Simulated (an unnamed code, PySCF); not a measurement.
Gas-phase enthalpy of formation at 298 K, by the atomisation route, of Cc1cccnc1 (SMILES; C6H7N, 3-methylpyridine). Geometries: B3LYP-D3(BJ)/def2-TZVP minima from the unnamed code. Valence correlation only, unless marked. UHF or UKS for open shells. No spin-orbit coupling. No relativistic terms. Basis-set limits of correlation are two-point, X^-3; Hartree-Fock from the larger set. Unstable Hartree-Fock reference: Cc1cccnc1. Thermal terms are rigid-rotor harmonic-oscillator values from B3LYP-D3(BJ) frequencies (PySCF) at 298.15 K and 1 atm. 1 Eh = 627.5095 kcal/mol.

| species | count | E, CCSD(T)/CBS(cc-pVTZ,cc-pVQZ) (unnamed code) (Eh) | E, PBE/def2-TZVPD (unnamed code) (Eh) | measured ΔHf at 0 K (kcal/mol) | H(298) - H(0) of the element (kcal/mol) |
|---|---|---|---|---|---|
| Cc1cccnc1 | 1 | -287.20518 | -287.33312 | - | - |
| C atom | 6 | -37.78949 | -37.79605 | 169.98 | 0.25 |
| H atom | 7 | -0.49995 | -0.49962 | 51.63 | 1.01 |
| N atom | 1 | -54.52999 | -54.53224 | 112.53 | 1.04 |

Molecule: zero-point energy 72.78, H(298) - H(0) 4.39 kcal/mol. The route leaves out scalar relativity and anharmonic zero-point terms, the atoms' spin-orbit terms, and in the frozen-core level the core correlation. Atomic data: G2/97 table in ASE.

Measured: 25.4 kcal/mol (CRC Handbook, as tabulated in the package chemicals). This is an older compilation, not checked against later work.

Work out De, D0 and ΔHf at 0 and 298 K at both levels, and their errors against the measured value.


The atoms' values sum to 1493.82 (0 K) and 9.61 (thermal), in kcal/mol.
- CCSD(T)/CBS(cc-pVTZ,cc-pVQZ): De = 1530.24; D0 = 1530.24 - 72.78 = 1457.46; ΔHf(0 K) = 1493.82 - 1457.46 = 36.36; ΔHf(298 K) = 36.36 + 4.39 - 9.61 = 31.14; error +5.7.
- PBE/def2-TZVPD: De = 1585.87; D0 = 1585.87 - 72.78 = 1513.09; ΔHf(0 K) = 1493.82 - 1513.09 = -19.27; ΔHf(298 K) = -19.27 + 4.39 - 9.61 = -24.49; error -49.9.
